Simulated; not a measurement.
# [OH···H···O], triplet: the ladder up to UCCSDT(Q)

Geometry: a point of a hydrogen-transfer path between rigid fragments, not a stationary point.

```yaml
atoms:
  - { symbol: O, position_ang: [-1.0716, -0.0275, 0.0000] }
  - { symbol: H, position_ang: [-1.3209, 0.8991, 0.0000] }
  - { symbol: H, position_ang: [-0.0716, -0.0275, 0.0000] }
  - { symbol: O, position_ang: [1.1594, -0.0275, 0.0000] }
```

Basis cc-pVDZ. Only valence electrons are correlated (noble-gas cores frozen), which leaves 14 electrons in 36 orbitals. Prefix R: restricted or restricted open-shell reference; prefix U: unrestricted. Active spaces: pair = (4e, 4o) about the gap; valence = (14e, 10o) chosen from the atoms' valence shells.

Full CI isn't at hand for all of this; UCCSDT(Q) serves as the reference, and is uncertain by about the last step of the cluster series. The frozen core follows each run's orbitals, which can shift R against U totals by a few meV.

For open shells CISD is restricted-active-space CI with the open shells as a complete middle space.

The UHF ⟨S²⟩ is 2.019, the T1 diagnostic (RCCSD) is 0.0330 and the largest doubles amplitude (RCCSD) is 0.037. The T1 diagnostic (UCCSD) is 0.0220.

**Question.** From what is known of these methods and the diagnostics, rank them by the size of their error in total energy against UCCSDT(Q) in cc-pVDZ, smallest first (an estimate: the text doesn't fix the numbers).
A. UCCSD
B. CASSCF (pair space)
C. MRCISD+Q (valence space)
D. RCCSD(T)
E. RMP2

**Answer.** D (1.35 mEh), C (2.71 mEh), A (7.07 mEh), E (33.76 mEh), B (336.64 mEh).

All errors are against UCCSDT(Q) in cc-pVDZ. Within each family the higher level lies nearer, as is usual though not guaranteed.

Natural occupations of CASSCF (valence space) about the gap: 1.998 1.977 1.974 1.003 1.001 0.026 0.023; effectively unpaired electrons, Σ n²(2−n)², 2.01.

Run times: 21 timed runs behind this (inputs of 4 atoms) needed 0.54 to 50 s of wall time each (median 4.9 s), on one thread of Arm Neoverse V1. Among them: CCSD(T)/cc-pVDZ (2 runs), 11 to 12 s each; CCSDT(Q)/cc-pVDZ (2 runs), 46 to 50 s each. Launch command: `dft run in.yaml --threads 1 --pin off --events-out ev --progress --plain --max-ram 2393MiB`. The times give a sense of scale, and aren't a controlled comparison. The hosts were shared with other jobs. The program was a development build.
